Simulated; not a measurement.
Input for the program: U-CCSD(T)/cc-pVTZ on Li2, a point of a bond scan (R = 4.764 Å).

Input:
```yaml
crystal:
  periodic: [false, false, false]
  atoms:
    - {symbol: Li, position_ang: [-0.00000000, -0.00000000, -1.36104515]}
    - {symbol: Li, position_ang: [0.00000000, 0.00000000, 3.40261287]}
basis:
  gaussian:
    orbitals: cc-pVTZ
correlation: {method: ccsd_t, electrons: outside_noble_gas}
scf: {omitted_lower_state_checks: [cluster_reference]}
magnetization: {spin_polarized: true, initial_magnetization: 0}
```

Task: Give the final energy of this run.

Result: -14.8732 hartree (reference determinant -14.8664, T1 diagnostic 0.206). Its determinant has ⟨S²⟩ = 0.94, a mixture of spin states.
